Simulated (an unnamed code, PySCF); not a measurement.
Dimer: CH4 (SMILES C) (first 5 atoms) with C2H4 (SMILES C=C); geometry from B3LYP-D3(BJ)/def2-TZVP, rigid monomers moved along the line of their centres of mass till C1···H10 is 2.75 Å.
(charge 0, multiplicity 1):
```xyz
11

C     -0.024     0.009    -0.104
H     -0.367     1.006    -0.378
H      0.896     0.088     0.473
H     -0.788    -0.486     0.493
H      0.163    -0.570    -1.008
C      0.235    -0.630     3.419
C     -0.202     0.618     3.349
H      0.412    -1.120     4.369
H      0.434    -1.214     2.529
H     -0.378     1.106     2.398
H     -0.401     1.203     4.239
```

Quantity: the interaction energy.

Interaction energies are E(AB) − E(A) − E(B) at the monomers' geometry in the complex; basis-set methods are counterpoise corrected.

Frozen-core correlation. CBS(a, b) extrapolates the correlation energy as X⁻³ and adds the Hartree–Fock energy of set b.

Programs: unnamed code (Gaussian orbitals); PySCF for the dispersion terms.

Costs are ratios of core time to PBE/def2-TZVPPD (roughly 6 s), for whole runs (searches for the state included, and forces where a run took them) on one shared machine, so rough; each difference counts from -29.5 meV (MP2/CBS(aug-cc-pVDZ, aug-cc-pVTZ) + ΔCCSD(T)/aug-cc-pVDZ, a level with limits of its own).

| level | basis functions | cost |
|---|---|---|
| PBE/def2-TZVPPD | 247 | ×1 |
| PBE-D3(BJ)/def2-TZVPPD | 247 | ×1 |
| r2SCAN/def2-TZVPPD | 247 | ×2 |
| r2SCAN-D3(BJ)/def2-TZVPPD | 247 | ×2 |
| PBE0/def2-TZVPPD | 247 | ×2 |
| PBE0-D3(BJ)/def2-TZVPPD | 247 | ×2 |
| B3LYP/def2-TZVPPD | 247 | ×2 |
| B3LYP-D3(BJ)/def2-TZVPPD | 247 | ×2 |
| MP2/aug-cc-pVTZ | 322 | ×2 |
| wB97X-V/def2-TZVPPD | 247 | ×3 |
| wB97M-V/def2-TZVPPD | 247 | ×4 |
| CCSD(T)/aug-cc-pVDZ | 141 | ×6 |

Each difference (meV): PBE/def2-TZVPPD 44.8; PBE-D3(BJ)/def2-TZVPPD -2.8; r2SCAN/def2-TZVPPD 22.4; r2SCAN-D3(BJ)/def2-TZVPPD 4.2; PBE0/def2-TZVPPD 44.2; PBE0-D3(BJ)/def2-TZVPPD 0.7; B3LYP/def2-TZVPPD 78.0; B3LYP-D3(BJ)/def2-TZVPPD 4.6; MP2/aug-cc-pVTZ 4.8; wB97X-V/def2-TZVPPD 6.3; wB97M-V/def2-TZVPPD 6.0; CCSD(T)/aug-cc-pVDZ 19.5.

The unnamed code is a program for electronic structure.
